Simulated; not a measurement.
## Trigonal Te

Calculation: LC-ωPBE (plane waves, PAW).

Run with plane-wave cutoff 460 eV, 9×9×4 k mesh (along the axes of the cell as run), Fermi–Dirac smearing 0.01 eV, scalar-relativistic PAW data made under PBE.

Cell (relaxed at this level):

Space group P3₁21 (No. 152); a = b = 5.1238 Å, c = 5.4966 Å, α = β = 90.00°, γ = 120.00°

| atom | site | symmetry | x | y | z |
|---|---|---|---|---|---|
| Te | 3a | .2. | 0.7767 | 0.7767 | 0.0000 |

```
Quantity                       Result
--------  ---------------------------
band gap  5.88 eV (on the SCF k mesh)
Γ–Γ gap                       7.87 eV
```

Note: the cell comes from a level without a dispersion term, which matters for the spacing of layers, chains or molecules.

Spin–orbit coupling is not included; with these elements it can move the gap by several tenths of an eV or more.

Static lattice: no zero-point or thermal effects.

Computing time: very roughly 2.7 core-hours.
